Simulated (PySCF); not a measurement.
Gas-phase reaction: 4 SiHF3 + C4H8 (trans-2-butene) = 4 CH3SiF3

Computed with PySCF (xtb for GFN2) and rigid-rotor harmonic-oscillator thermochemistry at 1 bar. † marks an energy on the PBE0/def2-TZVP geometry and frequencies; other levels use their own. MP2 freezes the core. 6-31G* has spherical d functions here. All species are closed-shell singlets. MP2 isn't extrapolated to the basis-set limit; its ΔH°(298 K) is -283.0 kJ in def2-SVP and -304.8 kJ in def2-TZVPP. The harmonic model lacks anharmonicity and excited electronic states, which grow with temperature; levels with a mode under 35 cm⁻¹ are left out. Internal rotation in C4H8 (trans-2-butene), CH3SiF3 is treated as a harmonic vibration of one conformer, which makes the entropy rough.

```
level               ΔE electronic, kJ  ΔH°(298 K), kJ  ΔS°(298 K), J/K  ΔG°(1600 K), kJ
------------------  -----------------  --------------  ---------------  ---------------
BLYP/def2-TZVP†                  -279            -262             -143              -64
GFN2-xTB                           51              73             -116              243
HF/6-31G*                        -299            -286             -143              -90
M06-2X/def2-TZVP†                -329            -312             -143             -113
MP2/def2-TZVPP†                  -321            -305             -143             -106
PBE0/def2-QZVP†                  -335            -319             -143             -120
PBE0/def2-SVP†                   -343            -326             -143             -128
PBE0/def2-TZVP                   -335            -318             -143             -119
r2SCAN/def2-TZVP†                -343            -327             -143             -128
ωB97M-V/def2-TZVP†               -337            -320             -143             -121
```
ΔH° is lowest at r2SCAN/def2-TZVP† and highest at GFN2-xTB. No reference value is set beside these.
